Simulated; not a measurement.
Geometry (Å), basis 6-31G*:
```xyz
10

C     -0.10645     0.00012     0.65826
C     -0.01251     1.23541    -0.20866
C     -0.01309    -1.23546    -0.20829
H      0.75141     0.00003     1.35497
H      0.06819     2.15573     0.38660
H      0.06717    -2.15565     0.38725
H      0.85622     1.26051    -0.94070
H     -0.90284     1.36034    -0.84804
H     -0.90348    -1.36017    -0.84763
H      0.85562    -1.26120    -0.94032
```

Output of a run of the program:

```
WARN dft: RAYON_NUM_THREADS=4 ignored (pool sized by the plan → 4); use --threads N
Functional definition: HF
integrals: 0.03 GiB planned
658 factors; integrals over basis functions are off by at most 5.6e-4 eV
mean field: 0.12 GiB planned
mean field evaluation 1: about -3196.9526 eV, gradient 2.1e1 eV
mean field evaluation 2: about -3196.9528 eV, gradient 2.1e1 eV
mean field evaluation 4: about -3198.4481 eV, gradient 2.8e0 eV
mean field evaluation 8: about -3198.4721 eV, gradient 3.3e-4 eV
mean field evaluation 16: about -3198.4747 eV, gradient 1.5e-1 eV
mean field -3198.47207783 eV, -117.5416808582 hartree, gradient 1.8e-6 eV, S^2 0.000000; 0 other end points of the search recorded, 0 dependent functions left out
3 core orbitals not correlated
reference -3198.47207783 eV, -117.5416808582 hartree; 10, 10 occupied and 46, 46 virtual orbitals, 658 factors
second order -10.94674568 eV of doubles, -0.00000000 eV of singles
coupled cluster: 0.14 GiB planned
cycle   1  -11.65186171 eV  change   -7.1e-1 eV  update   7.6e-2
cycle   2  -12.01523133 eV  change   -3.6e-1 eV  update   2.3e-2
cycle   3  -12.07193236 eV  change   -5.7e-2 eV  update   9.0e-3
cycle   4  -12.07315970 eV  change   -1.2e-3 eV  update   2.8e-3
cycle   5  -12.07295174 eV  change    2.1e-4 eV  update   1.5e-3
cycle   6  -12.07263565 eV  change    3.2e-4 eV  update   6.0e-4
cycle   7  -12.07254407 eV  change    9.2e-5 eV  update   1.9e-4
cycle   8  -12.07255158 eV  change   -7.5e-6 eV  update   6.4e-5
cycle   9  -12.07254573 eV  change    5.8e-6 eV  update   2.7e-5
cycle  10  -12.07254892 eV  change   -3.2e-6 eV  update   8.8e-6
perturbative correction -0.35166020 eV, -0.0129232741 hartree
Total energy: -3210.89628696 eV, -117.9982621221 hartree
```

**Question.** Write an input that produces this run.

**Answer.** One answer among several that fit: 
Input:
```yaml
crystal:
  periodic: [false, false, false]
  atoms:
    - {symbol: C, position_ang: [-0.10644814, 0.00012443, 0.65826033]}
    - {symbol: C, position_ang: [-0.01250920, 1.23540580, -0.20866068]}
    - {symbol: C, position_ang: [-0.01309094, -1.23546271, -0.20828770]}
    - {symbol: H, position_ang: [0.75140505, 0.00002762, 1.35496915]}
    - {symbol: H, position_ang: [0.06818934, 2.15573248, 0.38660255]}
    - {symbol: H, position_ang: [0.06717427, -2.15564754, 0.38725335]}
    - {symbol: H, position_ang: [0.85621810, 1.26051106, -0.94069973]}
    - {symbol: H, position_ang: [-0.90284048, 1.36033553, -0.84804432]}
    - {symbol: H, position_ang: [-0.90348099, -1.36016621, -0.84763366]}
    - {symbol: H, position_ang: [0.85562439, -1.26119803, -0.94031908]}
basis:
  gaussian:
    orbitals: 6-31G*
total_charge: -1
magnetization: {spin_polarized: false}
correlation: {method: ccsd_t, electrons: outside_noble_gas}
```
